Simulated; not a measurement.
Input for the program: R-r2SCAN/def2-TZVPPD on CH4 (SMILES C). Files ending in .json are basis or fitting sets from the Basis Set Exchange.

Input:
```yaml
crystal:
  periodic: [false, false, false]
  atoms:
    - {symbol: C, position_ang: [-0.04973676, 0.02689020, 0.19316602]}
    - {symbol: H, position_ang: [0.14767228, -1.00240506, 0.48963503]}
    - {symbol: H, position_ang: [-0.99911758, 0.35233577, 0.61571593]}
    - {symbol: H, position_ang: [0.75132934, 0.66743643, 0.55963636]}
    - {symbol: H, position_ang: [-0.09599579, 0.08912378, -0.89311585]}
basis:
  gaussian:
    orbitals: def2-TZVPPD.json
hamiltonian:
  xc: {name: r2SCAN}
scf: {lower_state_search: off}
```

The head of its log:

```
WARN dft: RAYON_NUM_THREADS=2 ignored (pool sized by the plan → 2); use --threads N
Functional definition: r2SCAN
these checks for a lower state are left out or cut short: stability, starts, cluster_reference, orbital_swaps, neighbouring_geometries, increment
integrals: 0.01 GiB planned
410 factors; their error is unknown
mean field: 0.22 GiB planned
mean field evaluation 1: about -1096.0195 eV, gradient 5.2e1 eV
mean field evaluation 2: about -1093.1271 eV, gradient 5.8e1 eV
```

What total energy does the run end on?

-40.5009 hartree.
